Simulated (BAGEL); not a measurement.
# S2F2 (SMILES FSSF): RI-MP2/6-311+G(d,p) (density fitting with cc-pvqz-jkfit)

Aim: the energy change on altering one bond length of S2F2 at RI-MP2/6-311+G** (density fitting with cc-pvqz-jkfit), from 2 runs. 

The results are computed with BAGEL 1.2.2.

4 further runs of the same task are left out: 1 that didn't finish, 3 set aside as unsound or not needed. Runs told in other sessions of the task aren't counted.

### Step 1. The structure to begin with

S2F2: 4 atoms, total charge 0, spin state singlet. SMILES: `FSSF`. The shape is that of a PBE0-D4/def2-TZVP optimisation.

Bond lengths: F1–S2 1.631 Å, S2–S3 1.890 Å, S3–F4 1.631 Å. Angles: F1–S2–S3 108.6°, S2–S3–F4 108.6°.

### Step 2. A single-point energy at RI-MP2/6-311+G(d,p) (density fitting with cc-pvqz-jkfit)

mp2.json

```json
{ "bagel": [

{
  "title": "molecule",
  "basis": "6-311+gss.json",
  "df_basis": "cc-pvqz-jkfit",
  "angstrom": true,
  "geometry": [
    { "atom": "F", "xyz": [   -1.783750,   -0.199930,   -0.621590 ] },
    { "atom": "S", "xyz": [   -0.467670,    0.764150,   -0.632370 ] },
    { "atom": "S", "xyz": [    1.044990,   -0.276390,   -0.184720 ] },
    { "atom": "F", "xyz": [    1.206410,   -0.287820,    1.438680 ] }
  ]
},
{ "title": "hf" },
{ "title": "mp2", "ncore": 12 }

]}
```

The basis set 6-311+G** is read from a file made from the Basis Set Exchange's data (not shown).

Run with:

```sh
$ BAGEL_NUM_THREADS=1 BAGEL mp2.json > mp2.out
```

Standard output:

```text
* using 1 threads per process

  ===============================================================
  ===============================================================

  *** Geometry ***

  { "atom" : "F", "xyz" : [     -3.370799,     -0.377813,     -1.174635 ] },
  { "atom" : "S", "xyz" : [     -0.883768,      1.444034,     -1.195006 ] },
  { "atom" : "S", "xyz" : [      1.974745,     -0.522301,     -0.349070 ] },
  { "atom" : "F", "xyz" : [      2.279784,     -0.543901,      2.718711 ] },

  Number of auxiliary basis functions:      508

  Since a DF basis is specified, we compute 2- and 3-index integrals:
    o Being stored without compression. Storage requirement is 0.044 GB

  Number of basis functions:      104
  Number of electrons      :       50

    * METHOD: MOLECULE                             0.22

  *** RHF ***

  === Nuclear Repulsion ===
   230.1283191138

      * DIIS with orbital gradients will be used.

  === RHF iteration (6-311+gss.json) ===
      0       -993.51240201          0.02992779           0.10
      1       -993.64673179          0.02771725           0.09
      2       -993.91575293          0.00216825           0.09
      3       -993.92414122          0.00073293           0.09
      4       -993.92545790          0.00023761           0.09
      5       -993.92560410          0.00005804           0.10
      6       -993.92560993          0.00001246           0.10
      7       -993.92561014          0.00000438           0.09
      8       -993.92561015          0.00000189           0.09
      9       -993.92561015          0.00000049           0.09
     10       -993.92561015          0.00000022           0.09
     11       -993.92561015          0.00000008           0.09
     12       -993.92561015          0.00000003           0.09
     13       -993.92561015          0.00000001           0.09
     14       -993.92561015          0.00000000           0.09
    * SCF iteration converged.

    * Permanent dipole moment:
           (   -0.419075,    -0.354045,     0.593092) a.u.

    * METHOD: HF                                   1.54

  *** RHF ***

  === Nuclear Repulsion ===
   230.1283191138

      * DIIS with orbital gradients will be used.

  === RHF iteration (6-311+gss.json) ===
      0       -993.92561015          0.00000000           0.09
    * SCF iteration converged.

    * Permanent dipole moment:
           (   -0.419075,    -0.354045,     0.593092) a.u.

  === DF-MP2 calculation ===

    * freezing 12 orbitals
    * 3-index integral transformation done
    * assembly done

      MP2 correlation energy:   -0.6806667480      0.06

      MP2 total energy:       -994.6062769024

    * METHOD: MP2                                  0.25

  ===============================================================
```

Wall time 2.2 s (1 thread of Arm Neoverse V2, shared host); peak memory 0.14 GiB.

### Step 3. The distorted shape at the same level

input.json

```json
{ "bagel": [

{
  "title": "molecule",
  "basis": "6-311+gss.json",
  "df_basis": "cc-pvqz-jkfit",
  "angstrom": "true",
  "geometry": [
    { "atom": "F", "xyz": [   -1.912886,   -0.190786,   -1.920308 ] },
    { "atom": "S", "xyz": [   -0.596806,    0.773294,   -1.931088 ] },
    { "atom": "S", "xyz": [    0.915854,   -0.267246,   -1.483438 ] },
    { "atom": "F", "xyz": [    1.206410,   -0.287820,    1.438680 ] }
  ]
},
{
  "title": "hf",
  "charge": 0
},
{
  "title": "mp2",
  "charge": 0,
  "ncore": 12
}

]}
```

The basis set 6-311+G** is read from a file made from the Basis Set Exchange's data (not shown).

Run with:

```sh
$ BAGEL_NUM_THREADS=1 BAGEL input.json > input.out
```

Standard output:

```text
* using 1 threads per process

  ===============================================================
  ===============================================================

  *** Geometry ***

  { "atom" : "F", "xyz" : [     -3.614831,     -0.360533,     -3.628856 ] },
  { "atom" : "S", "xyz" : [     -1.127800,      1.461314,     -3.649227 ] },
  { "atom" : "S", "xyz" : [      1.730713,     -0.505022,     -2.803292 ] },
  { "atom" : "F", "xyz" : [      2.279784,     -0.543901,      2.718711 ] },

  Number of auxiliary basis functions:      508

  Since a DF basis is specified, we compute 2- and 3-index integrals:
    o Being stored without compression. Storage requirement is 0.044 GB

  Number of basis functions:      104
  Number of electrons      :       50

    * METHOD: MOLECULE                             0.21

  *** RHF ***

  === Nuclear Repulsion ===
   199.5153333931

      * DIIS with orbital gradients will be used.

  === RHF iteration (6-311+gss.json) ===
      0       -993.23786927          0.03381618           0.10
      1       -986.54555571          0.09335357           0.09
      2       -993.59130081          0.01855794           0.09
      3       -993.74028370          0.00503919           0.09
      4       -993.76080903          0.00168036           0.09
      5       -993.76561606          0.00133340           0.09
      6       -993.76786049          0.00089881           0.09
      7       -993.76976339          0.00020796           0.09
      8       -993.76985789          0.00011486           0.09
      9       -993.76987786          0.00004711           0.09
     10       -993.76988158          0.00002511           0.09
     11       -993.76988271          0.00001376           0.09
     12       -993.76988308          0.00000792           0.09
     13       -993.76988324          0.00000488           0.09
     14       -993.76988333          0.00000362           0.09
     15       -993.76988336          0.00000278           0.09
     16       -993.76988339          0.00000144           0.09
     17       -993.76988340          0.00000082           0.09
     18       -993.76988340          0.00000048           0.09
     19       -993.76988340          0.00000029           0.09
     20       -993.76988340          0.00000021           0.09
     21       -993.76988340          0.00000017           0.09
     22       -993.76988340          0.00000011           0.09
     23       -993.76988340          0.00000007           0.09
     24       -993.76988340          0.00000005           0.09
     25       -993.76988340          0.00000003           0.09
     26       -993.76988340          0.00000002           0.09
     27       -993.76988340          0.00000001           0.09
     28       -993.76988340          0.00000001           0.09
     29       -993.76988340          0.00000001           0.09
    * SCF iteration converged.

    * Permanent dipole moment:
           (    0.731165,    -0.850156,     3.911034) a.u.

    * METHOD: HF                                   2.92

  *** RHF ***

  === Nuclear Repulsion ===
   199.5153333931

      * DIIS with orbital gradients will be used.

  === RHF iteration (6-311+gss.json) ===
      0       -993.76988340          0.00000001           0.09
    * SCF iteration converged.

    * Permanent dipole moment:
           (    0.731165,    -0.850156,     3.911035) a.u.

  === DF-MP2 calculation ===

    * freezing 12 orbitals
    * 3-index integral transformation done
    * assembly done

      MP2 correlation energy:   -0.7381697146      0.05

      MP2 total energy:       -994.5080531184

    * METHOD: MP2                                  0.25

  ===============================================================
```

It took 3.6 s on 1 thread of Arm Neoverse V2, shared host; peak memory 0.14 GiB.

### Step 4. What came out

Level: RI-MP2/6-311+G** (density fitting with cc-pvqz-jkfit), 12 core orbitals frozen.

```
                                                         quantity          value
                                        first shape: total energy  -994.60628 Eh
        first shape: correlation energy (12 core orbitals frozen)     -680.7 mEh
                                    distorted shape: total energy  -994.50805 Eh
    distorted shape: correlation energy (12 core orbitals frozen)     -738.2 mEh
energy change with the S3–F4 bond stretched from 1.631 to 2.937 Å       2.673 eV
```

In words: One bond (distorted shape) is far stretched, which a spin-restricted single reference describes badly; perturbation theory on it can break down and give far too much correlation. With the S3–F4 bond stretched from 1.631 to 2.937 Å the energy rises by 2.67 eV (258 kJ/mol). The first shape isn't relaxed at this level, so the change isn't measured from a minimum. A restricted reference can't describe the breaking bond well at this length.
